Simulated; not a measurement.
**Molecular dynamics of AlH5OSi**

input.yaml

```yaml
crystal:
  periodic: [false, false, false]
  atoms:
    - { symbol: Al, position_ang: [-0.003701, 0.005305, -0.215159] }
    - { symbol: O, position_ang: [-0.685892, -0.19072, 1.343681] }
    - { symbol: Si, position_ang: [-1.40554, -0.437122, 2.822221] }
    - { symbol: H, position_ang: [-2.67718, -1.229758, 2.668474] }
    - { symbol: H, position_ang: [-0.479018, -1.196232, 3.734828] }
    - { symbol: H, position_ang: [-1.73723, 0.886692, 3.458312] }
    - { symbol: H, position_ang: [1.557514, 0.311268, -0.3053] }
    - { symbol: H, position_ang: [-0.971953, -0.130134, -1.474058] }
basis:
  gaussian: { orbitals: def2-SVP }
hamiltonian:
  xc: pbe
  dispersion: d4
md:
  timestep: 0.25
  n_steps: 500
  ensemble: nvt_langevin
  temperature: 300.0
  initial_velocities: maxwell_boltzmann
  seed: 463802
  friction: 0.01
```

Run as:

```bash
$ dft run input.yaml --threads 1 --pin off --max-ram 2048MiB --backend cpu --events-out ev --progress --plain --runs-dir out
```

It starts from a relaxed structure.

Output, in part (step lines, the closing report, with atoms numbered from 0):

```
md step     0: t =     0.00 fs  T =   262.5 K  F+E_penalty+E_count = -16588.27965891 eV  E_kin = 0.271446 eV  (23 SCF iters)
md step     1: t =     0.25 fs  T =   258.0 K  F+E_penalty+E_count = -16588.27880887 eV  E_kin = 0.266809 eV  (27 SCF iters)
md step     2: t =     0.50 fs  T =   257.0 K  F+E_penalty+E_count = -16588.27624427 eV  E_kin = 0.265748 eV  (27 SCF iters)
md step     3: t =     0.75 fs  T =   254.0 K  F+E_penalty+E_count = -16588.27200375 eV  E_kin = 0.262640 eV  (27 SCF iters)
md step     4: t =     1.00 fs  T =   254.4 K  F+E_penalty+E_count = -16588.26620281 eV  E_kin = 0.263080 eV  (21 SCF iters)
md step     5: t =     1.25 fs  T =   246.0 K  F+E_penalty+E_count = -16588.25902254 eV  E_kin = 0.254377 eV  (21 SCF iters)
md step     6: t =     1.50 fs  T =   255.6 K  F+E_penalty+E_count = -16588.25048183 eV  E_kin = 0.264281 eV  (20 SCF iters)
md step     7: t =     1.75 fs  T =   254.4 K  F+E_penalty+E_count = -16588.24062225 eV  E_kin = 0.263020 eV  (20 SCF iters)
[... lines left out ...]
md step   497: t =   124.25 fs  T =   468.9 K  F+E_penalty+E_count = -16588.17487843 eV  E_kin = 0.484866 eV  (26 SCF iters)
md step   498: t =   124.50 fs  T =   460.8 K  F+E_penalty+E_count = -16588.17201176 eV  E_kin = 0.476481 eV  (26 SCF iters)
md step   499: t =   124.75 fs  T =   455.0 K  F+E_penalty+E_count = -16588.16739627 eV  E_kin = 0.470553 eV  (26 SCF iters)
md step   500: t =   125.00 fs  T =   442.5 K  F+E_penalty+E_count = -16588.16125315 eV  E_kin = 0.457532 eV  (24 SCF iters)
Total energy: -16588.16129531 eV, -609.6036837430 hartree
Atom 0 at     0.058961    -0.373884    -0.174206 Å, force     1.260046     0.365728    -0.124794 eV/Å
Atom 1 at    -0.533705    -0.410431     1.412503 Å, force    -0.578364     0.192946     1.354304 eV/Å
Atom 2 at    -1.171802    -0.156336     2.962139 Å, force     0.102465     0.055368    -0.479185 eV/Å
Atom 3 at    -1.141963    -1.437836     3.762675 Å, force     0.194059     0.139319    -0.089321 eV/Å
Atom 4 at    -0.560047     1.010701     3.720515 Å, force     0.320527    -0.340622    -0.187606 eV/Å
Atom 5 at    -2.592211     0.283193     2.883362 Å, force    -0.376634    -0.070143    -0.200057 eV/Å
Atom 6 at     1.585603     0.197456    -0.356098 Å, force    -0.479827    -0.138276     0.055744 eV/Å
Atom 7 at    -0.741394    -0.917206    -1.389897 Å, force    -0.442273    -0.204320    -0.329086 eV/Å
Dipole moment:    -0.046893    -0.004055    -0.001937 e Å
```

The steps, from the saved trajectory:

```json
{"time (fs)": "0", "T (K)": "262", "potential energy less start (eV)": "0.000"}
{"time (fs)": "4", "T (K)": "164", "potential energy less start (eV)": "0.129"}
{"time (fs)": "8", "T (K)": "140", "potential energy less start (eV)": "0.133"}
{"time (fs)": "12", "T (K)": "180", "potential energy less start (eV)": "0.174"}
{"time (fs)": "16", "T (K)": "259", "potential energy less start (eV)": "0.086"}
{"time (fs)": "20", "T (K)": "235", "potential energy less start (eV)": "0.105"}
{"time (fs)": "24", "T (K)": "218", "potential energy less start (eV)": "0.133"}
{"time (fs)": "28", "T (K)": "181", "potential energy less start (eV)": "0.137"}
{"time (fs)": "32", "T (K)": "186", "potential energy less start (eV)": "0.141"}
{"time (fs)": "36", "T (K)": "232", "potential energy less start (eV)": "0.082"}
{"time (fs)": "40", "T (K)": "216", "potential energy less start (eV)": "0.109"}
{"time (fs)": "44", "T (K)": "203", "potential energy less start (eV)": "0.138"}
{"time (fs)": "48", "T (K)": "194", "potential energy less start (eV)": "0.152"}
{"time (fs)": "52", "T (K)": "202", "potential energy less start (eV)": "0.146"}
{"time (fs)": "56", "T (K)": "285", "potential energy less start (eV)": "0.053"}
{"time (fs)": "60", "T (K)": "197", "potential energy less start (eV)": "0.136"}
{"time (fs)": "64", "T (K)": "241", "potential energy less start (eV)": "0.125"}
{"time (fs)": "68", "T (K)": "171", "potential energy less start (eV)": "0.204"}
{"time (fs)": "72", "T (K)": "268", "potential energy less start (eV)": "0.113"}
{"time (fs)": "76", "T (K)": "294", "potential energy less start (eV)": "0.143"}
{"time (fs)": "80", "T (K)": "330", "potential energy less start (eV)": "0.135"}
{"time (fs)": "84", "T (K)": "247", "potential energy less start (eV)": "0.232"}
{"time (fs)": "88", "T (K)": "290", "potential energy less start (eV)": "0.222"}
{"time (fs)": "92", "T (K)": "205", "potential energy less start (eV)": "0.246"}
{"time (fs)": "96", "T (K)": "302", "potential energy less start (eV)": "0.205"}
{"time (fs)": "100", "T (K)": "370", "potential energy less start (eV)": "0.143"}
{"time (fs)": "104", "T (K)": "407", "potential energy less start (eV)": "0.179"}
{"time (fs)": "108", "T (K)": "265", "potential energy less start (eV)": "0.318"}
{"time (fs)": "112", "T (K)": "214", "potential energy less start (eV)": "0.377"}
{"time (fs)": "116", "T (K)": "345", "potential energy less start (eV)": "0.276"}
{"time (fs)": "120", "T (K)": "371", "potential energy less start (eV)": "0.189"}
{"time (fs)": "124", "T (K)": "456", "potential energy less start (eV)": "0.104"}
```

All steps were run. A run of 0.12 ps of so small a system gives no equilibrium averages.

The same pairs are bonded in the first frame and the last. Pairs count as bonded within 1.25 times the sum of covalent radii (0.12 Å more for H–H).

Last frame:

```xyz
8
Properties=species:S:1:pos:R:3
Al 0.059 -0.374 -0.174
O -0.534 -0.410 1.413
Si -1.172 -0.156 2.962
H -1.142 -1.438 3.763
H -0.560 1.011 3.720
H -2.592 0.283 2.883
H 1.586 0.198 -0.356
H -0.741 -0.917 -1.390
```

Time of the run: 12 min on 1 thread of Arm Neoverse V2, with other jobs on the host, peak memory 0.12 GiB.
